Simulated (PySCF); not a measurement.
acetone (C3H6O), SMILES C(=O)(C)C.

Geometry optimised at B3LYP-D3(BJ)/def2-SVP.

Two levels are set side by side: TDDFT-PBE/def2-SVPD (PySCF) and TDDFT-ωB97X/def2-SVPD (PySCF). Vertical, same geometry. The lowest singlet is HOMO→LUMO 100 % with PBE and HOMO→LUMO 97 % with the other functional; states are paired by order. Differences are taken from unrounded values.

```csv
quantity,TDDFT-ωB97X,TDDFT-PBE,TDDFT-PBE minus TDDFT-ωB97X
lowest singlet excitation (eV),4.52,4.25,-0.26
lowest triplet excitation (TDA) (eV),3.98,3.66,-0.31
first bright state (f over 0.05) (eV),8.93,8.07,-0.87
its oscillator strength,0.10,0.06,-0.05
```

A lower first singlet is the usual sign of a functional without exact exchange. Differences between two approximate levels are no errors against the true value.
